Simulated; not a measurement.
C3H7NO can be A, `C=C(N)OC`, or B, `COCC=N`.

Computed with an electronic-structure code on PBE0-D4/def2-TZVP structures; ΔE is electronic, products minus reactants. CCSD(T)/CBS adds triple-zeta CCSD(T) − MP2 to the extrapolated MP2 energy (def2 sets, frozen cores). DFT in def2-TZVPP. B3LYP here is the variant with VWN-RPA as its local correlation; programs differ in this. Each species was taken in one conformer, which may not be the lowest.

A:

Z-matrix (Å, degrees):
```
C
O 1 1.407
H 1 1.095 2 111.1
H 1 1.094 2 111.0 3 121.7
H 1 1.089 2 106.3 3 -119.2
C 2 1.349 1 117.1 3 -59.9
N 6 1.382 2 108.9 1 -177.8
C 6 1.340 2 125.8 1 -0.1
H 7 1.006 6 114.1 2 -162.3
H 7 1.008 6 113.3 2 -31.3
H 8 1.081 6 119.7 2 179.2
H 8 1.077 6 122.3 2 -2.8
```

B:

Z-matrix (Å, degrees):
```
C
O 1 1.406
H 1 1.099 2 111.2
H 1 1.090 2 107.2 3 -119.1
H 1 1.097 2 112.1 3 121.4
C 2 1.400 1 112.7 3 -60.3
C 6 1.506 2 112.8 1 -69.9
H 6 1.096 2 106.2 1 171.3
H 6 1.102 2 111.5 1 54.1
N 7 1.262 6 127.4 2 140.4
H 7 1.095 6 114.6 2 -40.8
H 10 1.023 7 110.6 6 -1.9
```

**Question.** Which isomer does CCSD(T)/CBS put lower? Give the gap. (Best estimate.)

**Answer.** The calculation gave: A, by 40.0 kJ/mol.

**Question.** Give E(B) − E(A) in kJ/mol with B3LYP-D4, r2SCAN-D4, HF/def2-TZVPP, ωB97M-V, CCSD/def2-TZVPP, B3LYP, CCSD(T)/def2-TZVPP. (An estimate is asked.)

**Answer.** Computed: B3LYP-D4 45.4, r2SCAN-D4 53.4, HF/def2-TZVPP 36.5, ωB97M-V 45.5, CCSD/def2-TZVPP 34.9, B3LYP 44.0, CCSD(T)/def2-TZVPP 35.3. None reverses the order clearly.

Largest T1 diagnostic: 0.012.

Wall-clock times of runs on species here (12 atoms): PBE0-D4/def2-TZVPP single point (2 runs), 2.4 to 4 s each; r2SCAN-D4/def2-TZVPP single point (2 runs), 4.4 to 7 s each; PBE0-D4/def2-TZVP relaxation (2 runs), 21 to 45 s each; PBE0-D4/def2-TZVP vibrational analysis, 3.6 min. They ran on 4 threads of Arm Neoverse N1 or Arm Neoverse V1. The hosts were shared with other jobs. The program was a development build.
